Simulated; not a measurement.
Al3N2: from a trial structure to a relaxed crystal

All numbers below come from an electronic-structure code, DFT PBE, scalar-relativistic, plane waves, PAW. Cutoff 420 eV, Γ-centred k mesh, Gaussian smearing, no spin polarisation in the final step.

Al3N2 was placed on the sites of a reported Ni3S2 cell (R32, No. 155), with N in place of S, Al in place of Ni, at a guessed volume.

```yaml
crystal:
  lattice:
    - [2.68774, 1.55177, 2.22569]
    - [-2.68774, 1.55177, 2.22569]
    - [0.00000, -3.10353, 2.22569]
  atoms:
    - { symbol: Al, position: [0.50000, 0.24490, 0.75510] }
    - { symbol: Al, position: [0.75510, 0.50000, 0.24490] }
    - { symbol: Al, position: [0.24490, 0.75510, 0.50000] }
    - { symbol: N, position: [0.25210, 0.25210, 0.25210] }
    - { symbol: N, position: [0.74790, 0.74790, 0.74790] }
```

Cell and atoms relax at zero pressure; the relaxation can't lower the symmetry of the start. After a coarse first stage the cell is made exact in the group found at 0.06 Å.

The zero of energy is the elements' standard structures at the same level (N₂ as a molecule); no fitted shifts are applied.

Problem. Describe the relaxed structure.

Solution. It keeps R32 (No. 155), but not the shape of the type it started on. Conventional cell: a = 4.873 Å, c = 8.026 Å. Al is coordinated by 4 N at 2.09–2.11 Å; N has 6 Al at 2.09–2.11 Å.

```
Al N
1.0
     2.43631    1.40661    2.67550
    -2.43631    1.40661    2.67550
     0.00000   -2.81321    2.67550
Al N
3 2
Cartesian
  0.8055 -1.3951 4.0132
  0.8055 1.3951 4.0132
  -1.6109 0.0000 4.0132
  0.0000 0.0000 2.6491
  0.0000 0.0000 5.3774
```

Problem. What are its volume, energy, density and gap?

Solution. The volume per atom is 11.00 Å³, the density is 3.29 g/cm³ and the energy over the elements is -0.01 eV/atom. The gap on the 12×12×12 mesh is 0 eV (a metal).

The final run used a 12×12×12 mesh on its 5-atom cell and 0.10 eV smearing. The k mesh leaves about 4 meV/atom of noise in metals. A structure relaxed within its symmetry needn't be a true minimum. The steps took roughly 60 core-seconds in all.

Cost: 3 runs of about 0.97 core-minutes in all, on Intel Xeon 6975P-C (Granite Rapids) (shared hosts).